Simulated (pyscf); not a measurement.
`[SH2]` + `[CH]#[CH]` → `[CH2]=[CH][SH]` (addition across a multiple bond or ene-type step; singlet surface; H–S broken, C–S, C–H formed). Optimised with ωB97X-D3(BJ)/def2-SVP in PySCF. MP2 and CC: frozen core, UHF for open shells. ΔMP2 is the change of the MP2 total energy from the triple- to the quadruple-zeta basis. Energies in eV from the separated reactants.

```json
[
 {"level": "ωB97X-D3(BJ)/def2-TZVP", "barrier": "2.44", "reaction energy": "-1.76"},
 {"level": "PBE/def2-TZVP", "barrier": "1.83", "reaction energy": "-1.78"},
 {"level": "r²SCAN/def2-TZVP", "barrier": "2.00", "reaction energy": "-1.78"},
 {"level": "M06-2X/def2-TZVP", "barrier": "2.43", "reaction energy": "-1.62"},
 {"level": "MP2/def2-QZVPP", "barrier": "2.46", "reaction energy": "-1.51"},
 {"level": "CCSD/def2-TZVPP", "barrier": "2.66", "reaction energy": "-1.48"},
 {"level": "CCSD(T)/def2-TZVPP + ΔMP2(QZVPP)", "barrier": "2.38", "reaction energy": "-1.51"}
]
```

One saddle was located; it need not be the lowest between these sides. The CCSD(T) − MP2 part came from the unnamed code, without density fitting, on the same reference.
